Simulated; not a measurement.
Two isomers of C4H6F2: A = `FC1(F)CCC1`, B = `CC/C(F)=C\F`.

Gas-phase electronic energies from the program, PBE0-D4/def2-TZVP geometries. CBS: MP2 limit from def2 TZ/QZ plus the TZ coupled-cluster correction, frozen cores. Functionals use def2-TZVPP. B3LYP here is the variant with VWN-RPA as its local correlation; programs differ in this. One conformer a species, not always the lowest.

**Question.** Which is lower in electronic energy at CCSD(T)/CBS, and by how much? (Estimate.)

**Answer.** The calculation gave: A, by 43.0 kJ/mol.

**Question.** Give E(B) − E(A) in kJ/mol with ωB97M-V, LDA (SPW92), CCSD(T)/def2-TZVPP, MP2/def2-TZVPP, PBE0-D4, B3LYP, CCSD/def2-TZVPP. (Best estimate.)

**Answer.** Computed: ωB97M-V 46.8, LDA (SPW92) 55.1, CCSD(T)/def2-TZVPP 43.6, MP2/def2-TZVPP 50.7, PBE0-D4 49.7, B3LYP 23.6, CCSD/def2-TZVPP 45.1. None reverses the order clearly.

**Question.** Does the order hold for the free energy at 298.15 K (harmonic terms from PBE0-D4)? (Best estimate.)

**Answer.** Computed: Yes: G(B) − G(A) = +34.4 kJ/mol, for one conformer each.

Largest T1 diagnostic: 0.011.

From r2SCAN to r2SCAN0 (25 % exact exchange), in def2-TZVPP and without D4, E(B) − E(A) moves by +9.5 kJ/mol. Leaving LDA and LC-ωPBE aside and taking each functional with its dispersion term where it has one, the values, not all of them listed here, spread over 43.6 kJ/mol, from BLYP-D4 to PBE-QIDH. LDA lies +18.8 kJ/mol from PBE without D4.

Wall times of runs on species here (12 atoms): BLYP-D4/def2-TZVPP single point (2 runs), 1.8 to 2 s each; PBE0-D4/def2-TZVPP single point (2 runs), 2.7 to 3 s each; PBE0-D4/def2-TZVP relaxation (2 runs), 15 to 39 s each; CCSD(T)/def2-TZVPP single point (2 runs), 4.5 to 5.2 min each. They ran on 4 threads of Arm Neoverse V1 (where recorded). Some hosts were shared, and the program was a development build.
